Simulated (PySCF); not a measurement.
Species: trans-1,3-pentadiene, C5H8.
Z-matrix (Å and degrees, GFN2-xTB geometry), rows numbered from 1:
```
C 
C   1  1.3291
C   2  1.4446  1  123.91
C   3  1.3320  2  123.87  1   179.98
C   4  1.4892  3  124.68  2  -179.91
H   1  1.0765  2  122.11  3  -179.96
H   1  1.0780  2  121.58  3     0.08
H   2  1.0827  1  120.06  3   179.95
H   3  1.0827  2  116.27  1     0.01
H   4  1.0830  3  119.73  2     0.04
H   5  1.0872  4  111.10  3    -0.04
H   5  1.0904  4  110.32  3   120.77
H   5  1.0903  4  110.30  3  -120.77
```

Vertical excitations from PySCF (density fitting, frozen core in the response, grid level 2 and gas phase unless stated; continuum runs use non-equilibrium linear response for the excitations) on a GFN2-xTB geometry. Reference run:

```
                                   settings    S1, eV (f)    S2, eV (f)    S3, eV (f)    S4, eV (f)    S5, eV (f)    S6, eV (f)  T1, eV (Tamm–Dancoff)  mean α (au)
CAM-B3LYP/def2-SVPD, full TDDFT, 8 singlets  5.89 (0.831)  6.56 (0.001)  6.71 (0.001)  6.99 (0.016)  7.26 (0.001)  7.60 (0.002)                   3.24         68.1
```

Task: What do these settings give: (1) HSE06/def2-SVPD, fitting basis def2-qzvpp-jkfit, start guess vsap, TDA, 12 singlets; (2) BHandHLYP/6-31G-J, grid level 3, full TDDFT, 25 singlets?

Result: 
```tsv
settings	S1, eV (f)	S2, eV (f)	S3, eV (f)	S4, eV (f)	S5, eV (f)	S6, eV (f)	T1, eV (Tamm–Dancoff)	mean α (au)
HSE06/def2-SVPD, fitting basis def2-qzvpp-jkfit, start guess vsap, TDA, 12 singlets	6.24 (1.165)	6.41 (0.001)	6.60 (0.000)	6.78 (0.012)	6.95 (0.018)	7.37 (0.002)	–	68.8
BHandHLYP/6-31G-J, grid level 3, full TDDFT, 25 singlets	6.25 (0.893)	8.14 (0.001)	8.25 (0.002)	8.34 (0.000)	8.89 (0.002)	8.95 (0.001)	3.13	55.4
```

(1) S1 moves by +0.35 eV; functional and response scheme change together, so the shift can't be laid on one. (2) S1 moves by +0.36 eV; functional and basis change together, so the shift can't be laid on one. States are counted by energy in each run and needn't keep their character from row to row.

Task: Give the leading configurations of S1 (H = HOMO, L = LUMO) and the HOMO–LUMO gap of each run.

Result: 
| settings | S1 configurations (weight) | S1 (eV) | orbital gap (eV) | S1 − gap (eV) |
| --- | --- | --- | --- | --- |
| CAM-B3LYP/def2-SVPD, full TDDFT, 8 singlets | H→L 0.98 | 5.89 | 8.23 | -2.34 |
| HSE06/def2-SVPD, fitting basis def2-qzvpp-jkfit, start guess vsap, TDA, 12 singlets | H→L 0.91 | 6.24 | 5.13 | +1.11 |
| BHandHLYP/6-31G-J, grid level 3, full TDDFT, 25 singlets | H→L 0.98 | 6.25 | 7.98 | -1.73 |

One conformer stands for the species.

Timing: 3 timed runs behind this (inputs of 13 atoms) took 16 to 64 s of wall time each, on one thread of Intel Xeon at 2.5 GHz (where recorded). Of these: TDDFT CAM-B3LYP/def2-SVPD, 16 s; TDDFT BHandHLYP/6-31G-J, 29 s. This isn't a like-for-like benchmark. Some hosts were shared with other jobs.
